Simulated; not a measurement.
Input file:

```yaml
crystal:
  periodic: [false, false, false]
  atoms:
    - {symbol: Al, position_ang: [0.002279, 0.007288, 1.216008]}
    - {symbol: Al, position_ang: [0.001446, -0.008854, -1.250669]}
    - {symbol: H, position_ang: [0.049410, 1.454633, 1.901202]}
    - {symbol: H, position_ang: [-0.053367, -1.416534, 1.931004]}
    - {symbol: H, position_ang: [-0.095751, 0.003821, -2.904366]}
basis:
  gaussian: {orbitals: cc-pVDZ}
magnetization: {spin_polarized: true, initial_magnetization: 1}
correlation: {method: ccsd, electrons: valence}
scf: {lower_state_search: off}
output: {forces: true}
```

```sh
$ dft run in.yaml --threads 1 --pin off --events-out ev --progress --plain --max-ram 2393MiB
```

Log:

```
these checks for a lower state are left out or cut short: starts, cluster_reference, orbital_swaps, neighbouring_geometries, increment
490 factors; integrals over basis functions are off by at most 9.1e-4 eV
mean field evaluation 1: about -13210.5819 eV, gradient 7.4e0 eV
mean field evaluation 2: about -13210.5833 eV, gradient 7.4e0 eV
mean field evaluation 4: about -13211.5305 eV, gradient 7.6e-1 eV
mean field evaluation 8: about -13211.5722 eV, gradient 1.9e-2 eV
mean field -13211.57216102 eV, -485.5163217923 hartree, gradient 2.2e-6 eV, S^2 0.764394; 0 other end points of the search recorded, 0 dependent functions left out
10 core orbitals not correlated: weight in the atoms' cores, before any rotation towards them, 1.000 or more for the frozen orbitals, at most 0.000 for the correlated occupied ones
reference -13211.57216102 eV, -485.5163217923 hartree; 5, 4 occupied and 36, 37 virtual orbitals, 490 factors
second order -3.18386553 eV of doubles, -0.00000000 eV of singles
cycle   1  -3.88677535 eV  change   -7.0e-1 eV  update   7.5e-2
cycle   2  -4.18371825 eV  change   -3.0e-1 eV  update   3.1e-2
cycle   3  -4.19661434 eV  change   -1.3e-2 eV  update   1.0e-2
cycle   4  -4.19721467 eV  change   -6.0e-4 eV  update   4.5e-3
cycle   5  -4.19743243 eV  change   -2.2e-4 eV  update   2.4e-3
cycle   6  -4.19713073 eV  change    3.0e-4 eV  update   9.7e-4
cycle   7  -4.19731867 eV  change   -1.9e-4 eV  update   4.0e-4
cycle   8  -4.19749270 eV  change   -1.7e-4 eV  update   1.5e-4
cycle   9  -4.19740740 eV  change    8.5e-5 eV  update   5.7e-5
cycle  10  -4.19740129 eV  change    6.1e-6 eV  update   2.7e-5
cycle  11  -4.19739976 eV  change    1.5e-6 eV  update   1.4e-5
cycle  12  -4.19740711 eV  change   -7.3e-6 eV  update   7.6e-6
cycle  13  -4.19740578 eV  change    1.3e-6 eV  update   4.6e-6
cycle  14  -4.19740203 eV  change    3.8e-6 eV  update   3.3e-6
cycle  15  -4.19740119 eV  change    8.4e-7 eV  update   2.4e-6
cycle  16  -4.19740244 eV  change   -1.2e-6 eV  update   1.7e-6
cycle  17  -4.19740337 eV  change   -9.4e-7 eV  update   9.6e-7
cycle  18  -4.19740321 eV  change    1.6e-7 eV  update   5.0e-7
cycle  19  -4.19740288 eV  change    3.2e-7 eV  update   2.3e-7
the calculation of the forces begins
Total energy: -13215.76956391 eV, -485.6705735032 hartree
Atom 0 at     0.002279     0.007288     1.216008 Å, force    -0.067439     0.084170     0.131370 eV/Å
Atom 1 at     0.001446    -0.008854    -1.250669 Å, force    -0.026332     0.014128    -0.912418 eV/Å
Atom 2 at     0.049410     1.454633     1.901202 Å, force     0.019862    -0.214483     0.007575 eV/Å
Atom 3 at    -0.053367    -1.416534     1.931004 Å, force     0.031673     0.128299     0.044478 eV/Å
Atom 4 at    -0.095751     0.003821    -2.904366 Å, force     0.042237    -0.012114     0.728995 eV/Å
Dipole moment:     0.007081    -0.008864    -0.218032 e Å
Checks for a lower state left out: starts, cluster_reference, orbital_swaps, neighbouring_geometries, increment
```

Forces (eV/Å):
```
Al  -0.067  0.084  0.131
Al  -0.026  0.014 -0.912
H    0.020 -0.214  0.008
H    0.032  0.128  0.044
H    0.042 -0.012  0.729
```

Ran on 1 thread of Arm Neoverse V2, shared host: 2.1 s wall, 0.19 GiB peak host memory.
